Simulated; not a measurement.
Start from `C#CC(F)(F)F` and change one atom or group to get `CNC(F)(F)F`.

PBE0-D4/def2-TZVP geometries, multiplicity 1.

| property | `C#CC(F)(F)F` |
| --- | --- |
| LUMO energy (PBE/def2-TZVPP) / eV | -1.30 |
| HOMO energy (PBE0/def2-TZVPP) / eV | -9.30 |
| HOMO–LUMO gap (PBE/def2-TZVPP) / eV | 6.65 |
| size of the dipole moment (PBE/def2-TZVPP) / D | 2.11 |
| HOMO–LUMO gap (B3LYP/def2-TZVPP) / eV | 8.52 |
| HOMO–LUMO gap (ωB97M-V/def2-TZVPP) / eV | 13.56 |

Q: Give the same properties after the change, and the shifts. (Estimate.)

A: Computed: 
| property | `CNC(F)(F)F` | shift |
| --- | --- | --- |
| LUMO energy (PBE/def2-TZVPP) / eV | 0.22 | 1.52 |
| HOMO energy (PBE0/def2-TZVPP) / eV | -8.02 | 1.28 |
| HOMO–LUMO gap (PBE/def2-TZVPP) / eV | 6.66 | 0.01 |
| size of the dipole moment (PBE/def2-TZVPP) / D | 2.53 | 0.42 |
| HOMO–LUMO gap (B3LYP/def2-TZVPP) / eV | 8.46 | -0.06 |
| HOMO–LUMO gap (ωB97M-V/def2-TZVPP) / eV | 12.87 | -0.69 |

The zero-point energy changes by 95.7 kJ/mol with +9 modes. Dipoles are sizes alone; their direction can turn.

B3LYP here is the variant with VWN-RPA as its local correlation; programs differ in this.

Positive LUMOs are unbound, so they and the gaps depend on the basis.

Wall times of runs on species here (7 to 10 atoms): PBE0-D4/def2-TZVPP single point (2 runs), 1.2 to 4.1 s each; PBE0-D4/def2-TZVP vibrational analysis (2 runs), 51 s to 2.9 min each. They ran on 4 threads of Arm Neoverse V2 or Intel Xeon Platinum 8259CL. The hosts were shared, and the program was a development build.
